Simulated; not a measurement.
The input, for the program:

```yaml
crystal:
  periodic: [false, false, false]
  atoms:
    - {symbol: Si, position_ang: [0.115368, -0.096190, 1.762187]}
    - {symbol: Ge, position_ang: [-0.048988, 0.018480, -0.653459]}
    - {symbol: H, position_ang: [0.029801, 1.405478, 1.800618]}
    - {symbol: H, position_ang: [0.079390, -1.443486, -1.339239]}
    - {symbol: H, position_ang: [1.277671, 0.646267, -1.230827]}
    - {symbol: H, position_ang: [-1.071067, 0.740181, -1.239261]}
basis:
  gaussian: {orbitals: cc-pVDZ}
magnetization: {spin_polarized: false, initial_magnetization: 1}
correlation: {method: ccsd, electrons: outside_noble_gas}
output: {forces: true}
```

```sh
$ dft run in.yaml --threads 1 --pin off --events-out ev --progress --plain --max-ram 2393MiB
```

Task: What does the program do with this input?

Result: Refused. The input was made wrong on purpose (multiplicity of wrong parity), so the run isn't a sound calculation of what was asked.
```
Error: a molecule whose nuclei and cores have a total charge of 50 cannot have a net charge of 0 together with 1 unpaired electrons
```

Timing: the CCSD/cc-pVDZ run behind this (6 atoms in its input) lasted 0.03 s of wall time on one thread of Arm Neoverse N1. The host was shared with other jobs. The program was a development build.
